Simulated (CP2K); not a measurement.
# H3NO (hydroxylamine) at RPBE/pcseg-0 (lebedev grid 110, ngrids 4, radial grid 75)

What is the energy change on altering one bond length of H3NO (hydroxylamine) at RPBE/pcseg-0 (lebedev grid 110, ngrids 4, radial grid 75)? 

The results are computed with CP2K 2026.2.

3 further runs of the same task are left out: 3 set aside as unsound or not needed. Runs told in other sessions of the task aren't counted.

### Step 1. The system as given

The species is H3NO (5 atoms), meant as a singlet with charge 0. As SMILES, `NO`. Geometry: relaxed at PBE0-D4/def2-TZVP. This is one conformer, not always the lowest.

Bond lengths: N1–O2 1.422 Å, N1–H3 1.016 Å, N1–H4 1.016 Å, O2–H5 0.960 Å. Angles: N1–O2–H5 102.8°, O2–N1–H3 104.5°, O2–N1–H4 104.5°, H3–N1–H4 106.0°.

### Step 2. The energy at RPBE/pcseg-0 (lebedev grid 110, ngrids 4, radial grid 75)

qs.inp reads:

```
&GLOBAL
  PROJECT qs
  RUN_TYPE ENERGY
  PRINT_LEVEL MEDIUM
&END GLOBAL

&FORCE_EVAL
  METHOD Quickstep
  &DFT
    BASIS_SET_FILE_NAME ./pcseg_0.basis
    POTENTIAL_FILE_NAME POTENTIAL
    CHARGE 0
    MULTIPLICITY 1
    ! Quickstep
    &QS
      METHOD GAPW
      EPS_DEFAULT 1.0E-10
    &END QS
    &MGRID
      CUTOFF 280
      REL_CUTOFF 50
      NGRIDS 4
    &END MGRID
    &POISSON
      PERIODIC NONE
      POISSON_SOLVER WAVELET
    &END POISSON
    ! SCF settings
    &SCF
      SCF_GUESS ATOMIC
      EPS_SCF 1.0E-06
      MAX_SCF 40
      &OT ON
        MINIMIZER DIIS
        PRECONDITIONER FULL_ALL
      &END OT
      &OUTER_SCF
        EPS_SCF 1.0E-06
        MAX_SCF 6
      &END OUTER_SCF
    &END SCF
    &XC
      &XC_FUNCTIONAL
        &GGA_X_RPBE
        &END GGA_X_RPBE
        &GGA_C_PBE
        &END GGA_C_PBE
      &END XC_FUNCTIONAL
    &END XC
    &PRINT
      &MOMENTS
        PERIODIC F
        REFERENCE COM
        MAX_MOMENT 1
      &END MOMENTS
      &MO_CUBES
        NLUMO 3
        NHOMO -1
        WRITE_CUBE F
      &END MO_CUBES
      &HIRSHFELD OFF
      &END HIRSHFELD
    &END PRINT
  &END DFT
  &SUBSYS
    &CELL
      ABC [angstrom] 9.2 9.2 9.2
      PERIODIC NONE
    &END CELL
    &COORD
      UNIT bohr
      N     -0.3120316    -0.6827392    -0.6069233
      O      0.6887296     1.2586332     0.9600943
      H     -0.3074395    -2.2488119     0.5041222
      H     -2.1574058    -0.2075675    -0.8432147
      H      2.0881663     1.8804665    -0.0140596
    &END COORD
    &TOPOLOGY
      &CENTER_COORDINATES
      &END CENTER_COORDINATES
    &END TOPOLOGY
    &KIND N
      BASIS_SET pcseg-0
      POTENTIAL ALL
      LEBEDEV_GRID 110
      RADIAL_GRID 75
    &END KIND
    &KIND O
      BASIS_SET pcseg-0
      POTENTIAL ALL
      LEBEDEV_GRID 110
      RADIAL_GRID 75
    &END KIND
    &KIND H
      BASIS_SET pcseg-0
      POTENTIAL ALL
      LEBEDEV_GRID 110
      RADIAL_GRID 75
    &END KIND
  &END SUBSYS
&END FORCE_EVAL
```

Launch:

```bash
$ OMP_NUM_THREADS=1 cp2k.psmp -i qs.inp -o qs.out
```

What it wrote:

```text
CP2K| version string:                                       CP2K version 2026.2
[...]
 GLOBAL| Method name                                                        CP2K
[...]
 GLOBAL| Run type                                                         ENERGY
[...]
 DFT| Spin restricted Kohn-Sham (RKS) calculation                            RKS
 DFT| Multiplicity                                                             1
[...]
 DFT| Charge                                                                   0
[...]
 FUNCTIONAL| GGA_X_RPBE:
[...]
 FUNCTIONAL| GGA_C_PBE:
[...]
 QS| Method:                                                                GAPW
[...]
 QS| Density cutoff [a.u.]:                                                140.0
[...]
 QS| Relative density cutoff [a.u.]:                                        25.0
[...]
                             - Atoms:                                          5
[...]
                             - Spherical basis functions:                     24
[...]
 Number of electrons:                                                         18
[...]
     1 OT DIIS     0.15E+00    0.8     0.62592263      -121.3373375390 -1.21E+02
[...]
    13 OT DIIS     0.15E+00    0.5     0.00000038      -131.3132051687  2.56E-09
  *** SCF run converged in    13 steps ***
[...]
  Overlap energy of the core charge distribution:               0.00000039709778
  Self energy of the core charge distribution:               -124.94111884766130
  Core Hamiltonian energy:                                    -11.88695772845820
  Hartree energy:                                              37.78309813326585
  Exchange-correlation energy:                                 -6.78528040408332
[...]
                     Mulliken Population Analysis
 #  Atom  Element  Kind  Atomic population                           Net charge
       1     N        1          7.418685                             -0.418685
       2     O        2          8.509779                             -0.509779
       3     H        3          0.716800                              0.283200
       4     H        3          0.716760                              0.283240
       5     H        3          0.637976                              0.362024
 # Total charge                             18.000000                  0.000000
[...]
  Dipole moment [Debye]
    X= -0.3504354E+00 Y= -0.4769807E+00 Z= -0.2362377E+00  Total=      0.6372784
[...]
 HOMO - LUMO gap [eV] :    6.223744
 ENERGY| Total FORCE_EVAL ( QS ) energy [hartree]           -131.313205168708009
[...]
```

Wall time 31 s (1 thread of Arm Neoverse V2, shared host); peak memory 0.46 GiB.

### Step 3. The distorted shape, same level

calc.inp reads:

```
&GLOBAL
   PROJECT calc
   RUN_TYPE ENERGY
   PRINT_LEVEL MEDIUM
&END
&FORCE_EVAL
   METHOD QS
   &DFT
      BASIS_SET_FILE_NAME ./pcseg_0.basis
      POTENTIAL_FILE_NAME POTENTIAL
      &QS
         METHOD GAPW
         EPS_DEFAULT 1.0E-10
      &END
      &MGRID
         CUTOFF 280
         REL_CUTOFF 50
         NGRIDS 4
      &END
      &POISSON
         PERIODIC NONE
         POISSON_SOLVER WAVELET
      &END
      &SCF
         SCF_GUESS ATOMIC
         EPS_SCF 1.0E-06
         MAX_SCF 40
         &OT
            MINIMIZER DIIS
            PRECONDITIONER FULL_ALL
         &END
         &OUTER_SCF
            EPS_SCF 1.0E-06
            MAX_SCF 6
         &END
      &END
      &XC
         &XC_FUNCTIONAL
            &GGA_X_RPBE
            &END
            &GGA_C_PBE
            &END
         &END
      &END
      &PRINT
         &MOMENTS
            PERIODIC F
            REFERENCE COM
            MAX_MOMENT 1
         &END
         &MO_CUBES
            NLUMO 3
            NHOMO -1
            WRITE_CUBE F
         &END
         &HIRSHFELD OFF
         &END
      &END
   &END
   &SUBSYS
      &CELL
         ABC 9.3 9.3 9.3
         PERIODIC NONE
      &END
      &COORD
         UNIT bohr
         N     -0.3124908    -0.5261583    -0.7180090
         O      0.6882704     1.4152140     0.8490086
         H     -0.3074395    -2.2488119     0.5041222
         H     -2.1578650    -0.0509867    -0.9543004
         H      2.0877071     2.0370473    -0.1251452
      &END
      &TOPOLOGY
         &CENTER_COORDINATES
         &END
      &END
      &KIND N
         BASIS_SET pcseg-0
         POTENTIAL ALL
         LEBEDEV_GRID 110
         RADIAL_GRID 75
      &END
      &KIND O
         BASIS_SET pcseg-0
         POTENTIAL ALL
         LEBEDEV_GRID 110
         RADIAL_GRID 75
      &END
      &KIND H
         BASIS_SET pcseg-0
         POTENTIAL ALL
         LEBEDEV_GRID 110
         RADIAL_GRID 75
      &END
   &END
&END
```

Launch:

```bash
$ OMP_NUM_THREADS=1 cp2k.psmp calc.inp > calc.out
```

What it wrote:

```text
CP2K| version string:                                       CP2K version 2026.2
[...]
 GLOBAL| Method name                                                        CP2K
[...]
 GLOBAL| Run type                                                         ENERGY
[...]
 DFT| Spin restricted Kohn-Sham (RKS) calculation                            RKS
 DFT| Multiplicity                                                             1
[...]
 DFT| Charge                                                                   0
[...]
 FUNCTIONAL| GGA_X_RPBE:
[...]
 FUNCTIONAL| GGA_C_PBE:
[...]
 QS| Method:                                                                GAPW
[...]
 QS| Density cutoff [a.u.]:                                                140.0
[...]
 QS| Relative density cutoff [a.u.]:                                        25.0
[...]
                             - Atoms:                                          5
[...]
                             - Spherical basis functions:                     24
[...]
 Number of electrons:                                                         18
[...]
     1 OT DIIS     0.15E+00    0.8     0.62501534      -121.2957654434 -1.21E+02
[...]
     7 OT DIIS     0.15E+00    0.5     0.00000039      -131.3115839185 -2.91E-10
  *** SCF run converged in     7 steps ***
[...]
  Overlap energy of the core charge distribution:               0.00000023091752
  Self energy of the core charge distribution:               -124.94111884766130
  Core Hamiltonian energy:                                    -12.00732370328464
  Hartree energy:                                              37.89618821077176
  Exchange-correlation energy:                                 -6.75302129210103
[...]
                     Mulliken Population Analysis
 #  Atom  Element  Kind  Atomic population                           Net charge
       1     N        1          7.421398                             -0.421398
       2     O        2          8.506759                             -0.506759
       3     H        3          0.722176                              0.277824
       4     H        3          0.711632                              0.288368
       5     H        3          0.638035                              0.361965
 # Total charge                             18.000000                 -0.000000
[...]
  Dipole moment [Debye]
    X= -0.3515885E+00 Y= -0.4315411E+00 Z= -0.2469691E+00  Total=      0.6089630
[...]
 HOMO - LUMO gap [eV] :    5.830104
 ENERGY| Total FORCE_EVAL ( QS ) energy [hartree]           -131.311583918484928
[...]
```

Wall time 27 s (1 thread of Arm Neoverse V2, shared host); peak memory 0.46 GiB.

### Step 4. Results

Level: RPBE/pcseg-0 (lebedev grid 110, ngrids 4, radial grid 75).

| quantity | value |
| --- | --- |
| first shape: total energy | -131.31321 Eh |
| first shape: dipole moment | 0.64 D |
| first shape: HOMO energy | -5.01 eV |
| first shape: LUMO energy | 1.22 eV |
| first shape: HOMO–LUMO gap | 6.22 eV |
| distorted shape: total energy | -131.31158 Eh |
| distorted shape: dipole moment | 0.61 D |
| distorted shape: HOMO energy | -5.02 eV |
| distorted shape: LUMO energy | 0.81 eV |
| distorted shape: HOMO–LUMO gap | 5.83 eV |
| energy change with the N1–H3 bond stretched from 1.016 to 1.118 Å | 0.044 eV |

In words: With the N1–H3 bond stretched from 1.016 to 1.118 Å the energy rises by 0.04 eV (4.3 kJ/mol). The first shape isn't relaxed at this level, so the change isn't measured from a minimum.
